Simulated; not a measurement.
Input (PBE-QIDH/def2-TZVPD):

Input:
```yaml
crystal:
  periodic: [false, false, false]
  atoms:
    - {symbol: O, position_ang: [0.00797430, 0.03127390, 1.17113953]}
    - {symbol: C, position_ang: [0.01594649, 1.23699325, 0.39861600]}
    - {symbol: C, position_ang: [-0.00912020, -1.05942675, 0.35440347]}
    - {symbol: C, position_ang: [0.00238201, 0.77005062, -0.90890318]}
    - {symbol: C, position_ang: [-0.01334858, -0.66592199, -0.94516083]}
    - {symbol: H, position_ang: [-0.01658194, -2.03380540, 0.82240935]}
    - {symbol: H, position_ang: [0.00366830, 1.41506903, -1.77894846]}
    - {symbol: H, position_ang: [-0.02603907, -1.32162564, -1.80630991]}
basis:
  gaussian:
    orbitals: def2-TZVPD
hamiltonian:
  xc: {name: PBE-QIDH}
total_charge: -1
magnetization: {spin_polarized: false}
correlation: {electrons: outside_noble_gas}
```

Output:

```
WARN dft: RAYON_NUM_THREADS=4 ignored (pool sized by the plan → 4); use --threads N
Functional definition: PBE-QIDH
integrals: 0.42 GiB planned
1416 factors; integrals over basis functions are off by at most 1.1e-3 eV
mean field: 1.23 GiB planned
mean field evaluation 1: about -6224.4402 eV, gradient 2.9e1 eV
mean field evaluation 2: about -6224.5442 eV, gradient 2.9e1 eV
mean field evaluation 4: about -6226.8262 eV, gradient 5.1e0 eV
mean field evaluation 8: about -6226.8923 eV, gradient 5.8e-1 eV
mean field evaluation 16: about -6226.8933 eV, gradient 4.6e-4 eV
mean field -6226.89325138 eV, -228.8341062483 hartree, gradient 3.4e-6 eV, S^2 0.000000; 0 other end points of the search recorded, 0 dependent functions left out
5 core orbitals not correlated
reference -6226.89326543 eV, -228.8341067646 hartree; 13, 13 occupied and 197, 197 virtual orbitals, 1416 factors
second order -27.01914095 eV of doubles, -0.00000000 eV of singles
Total energy: -6235.89964574 eV, -229.1650851365 hartree
```
